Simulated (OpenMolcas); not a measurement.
# doublet [H3O]2+: levels of theory compared

We compute a comparison of 3 runs (UHF/STO-3G, UB3LYP/STO-3G, UPBE/STO-3G) of doublet [H3O]2+. 

The calculation is run with OpenMolcas 26.06.

1 further run of the same task is left out (set aside as unsound or not needed).

### 1 The system as given

[H3O]2+: 4 atoms, total charge +2, spin state doublet. SMILES of the parent species: `[OH3+]`. The shape is that of a GFN2-xTB optimisation. That shape belongs to the parent species and isn't relaxed for this state.

Bond lengths: O1–H2 0.983 Å, O1–H3 0.983 Å, O1–H4 0.984 Å. Angles: H2–O1–H3 112.0°, H2–O1–H4 112.0°, H3–O1–H4 112.0°.

### 2 A single-point energy at UHF/STO-3G (run 1)

File calc.inp:

```
* H3O Hartree-Fock
&GATEWAY
BASLIB
$CurrDir
COORD
4
angstrom
O        0.196050      -0.061020      -0.056900
H        0.214230       0.919440       0.016470
H       -0.413410      -0.366620      -0.765680
H        0.003130      -0.491800       0.806120
BASIS
STO-3G
GROUP
NoSym
&SEWARD
&SCF
UHF
CHARGE
2
SPIN
2
THRESHOLDS
1e-10 1e-07 1e-07 1e-05
PRORBITALS
1 1
```

The basis set STO-3G is read from a file made from the Basis Set Exchange's data (not shown).

Started as:

```console
$ export MOLCAS_MEM=1860
$ pymolcas calc.inp > calc.log
```

The program printed:

```text
--- Start Module: gateway ---
[...]
--- Stop Module: gateway /rc=_RC_ALL_IS_WELL_ ---
--- Start Module: seward ---
[...]
      Basis functions            8
--- Stop Module: seward /rc=_RC_ALL_IS_WELL_ ---
--- Start Module: scf ---
[...]
       Convergence after  13 Iterations
[...]
::    Total SCF energy                                -74.5089365558
[...]
      Total spin, S                                     0.5025833660
[...]
      Total electronic charge=    9.000000
      Total            charge=    2.000000
[...]
      Dipole Moment (debye):
      Origin of the operator (angstrom)=    0.1545   -0.0481   -0.0448
                   X= -1.7290E+00               Y=  5.3787E-01               Z=  5.0207E-01           Total=  1.8791E+00
      Center of Charge (angstrom)
[...]
--- Stop Module: scf /rc=_RC_ALL_IS_WELL_ ---
[...]
```

It took 1.7 s on 1 thread of Arm Neoverse V1, shared host; peak memory 0.37 GiB.

### 3 The energy at UB3LYP/STO-3G (run 2)

File calc.inp:

```
&GATEWAY
  BASLIB
  $CurrDir
  COORD
  4
  angstrom
  O        0.196050      -0.061020      -0.056900
  H        0.214230       0.919440       0.016470
  H       -0.413410      -0.366620      -0.765680
  H        0.003130      -0.491800       0.806120
  BASIS
  STO-3G
  GROUP
  NoSym

&SEWARD
  GRIDINPUT
  Grid=UltraFine
  End of Grid

&SCF
  UHF
  CHARGE
  2
  SPIN
  2
  KSDFT
  B3LYP
  THRESHOLDS
  1e-10 1e-07 1e-07 1e-05
  PRORBITALS
  1 1
```

The basis set STO-3G is read from a file made from the Basis Set Exchange's data (not shown).

Started as:

```console
$ export MOLCAS_MEM=1860
$ pymolcas calc.inp > calc.log
```

The program printed:

```text
--- Start Module: gateway ---
[...]
--- Stop Module: gateway /rc=_RC_ALL_IS_WELL_ ---
--- Start Module: seward ---
[...]
      Basis functions            8
--- Stop Module: seward /rc=_RC_ALL_IS_WELL_ ---
--- Start Module: scf ---
[...]
       Convergence after  12 Iterations
[...]
::    Total KS-DFT energy                             -74.8033967876
[...]
      Total spin, S                                     0.5008505213
[...]
      Total electronic charge=    9.000000
      Total            charge=    2.000000
[...]
      Dipole Moment (debye):
      Origin of the operator (angstrom)=    0.1545   -0.0481   -0.0448
                   X= -1.7252E+00               Y=  5.3676E-01               Z=  5.0090E-01           Total=  1.8749E+00
      Center of Charge (angstrom)
[...]
--- Stop Module: scf /rc=_RC_ALL_IS_WELL_ ---
[...]
```

Run time: 5.1 s. Hardware: 1 thread of Arm Neoverse V1, shared host; peak memory 0.37 GiB.

### 4 The energy at UPBE/STO-3G (run 3)

File calc.input:

```
&gateway
  baslib = $CurrDir
  coord
  4
  angstrom
  O        0.196050      -0.061020      -0.056900
  H        0.214230       0.919440       0.016470
  H       -0.413410      -0.366620      -0.765680
  H        0.003130      -0.491800       0.806120
  basis = STO-3G
  group = NoSym

&seward
  gridinput
  Grid=UltraFine
  End of Grid

&scf
  uhf
  charge = 2
  spin = 2
  ksdft = PBE
  thresholds = 1e-10 1e-07 1e-07 1e-05
  prorbitals = 1 1
```

The basis set STO-3G is read from a file made from the Basis Set Exchange's data (not shown).

Started as:

```console
$ export MOLCAS_MEM=1860
$ pymolcas calc.input > calc.log
```

The program printed:

```text
--- Start Module: gateway ---
[...]
--- Stop Module: gateway /rc=_RC_ALL_IS_WELL_ ---
--- Start Module: seward ---
[...]
      Basis functions            8
--- Stop Module: seward /rc=_RC_ALL_IS_WELL_ ---
--- Start Module: scf ---
[...]
       Convergence after  13 Iterations
[...]
::    Total KS-DFT energy                             -74.7198969417
[...]
      Total spin, S                                     0.5006966823
[...]
      Total electronic charge=    9.000000
      Total            charge=    2.000000
[...]
      Dipole Moment (debye):
      Origin of the operator (angstrom)=    0.1545   -0.0481   -0.0448
                   X= -1.7032E+00               Y=  5.2993E-01               Z=  4.9451E-01           Total=  1.8510E+00
      Center of Charge (angstrom)
[...]
--- Stop Module: scf /rc=_RC_ALL_IS_WELL_ ---
[...]
```

Run time: 4.5 s. Hardware: 1 thread of Arm Neoverse V1, shared host; peak memory 0.37 GiB.

### 5 Overview of the runs

| run | level | integration grid | energy (Eh) | HOMO energy (eV) | LUMO energy (eV) | ⟨S²⟩ | wall time |
| --- | --- | --- | --- | --- | --- | --- | --- |
| 1 | UHF/STO-3G | – | -74.508937 | -44.02 | -19.96 | 0.755 | 1.7 s |
| 2 | UB3LYP/STO-3G | UltraFine | -74.803397 | -37.05 | -29.17 | 0.752 | 5.1 s |
| 3 | UPBE/STO-3G | UltraFine | -74.719897 | -35.19 | -30.83 | 0.751 | 4.5 s |

### 6 Results

| quantity | value |
| --- | --- |
| run 3: total energy | -74.71990 Eh |
| run 3: HOMO energy (highest over α and β) | -35.19 eV |
| run 3: LUMO energy (lowest over α and β) | -30.83 eV |
| run 3: ⟨S²⟩ | 0.751 |

Totals of different functionals can't be ranked against each other. In runs 1, 2, 3 the basis is minimal, so the values are rough. All runs together took 11 s, the longest 5.1 s.
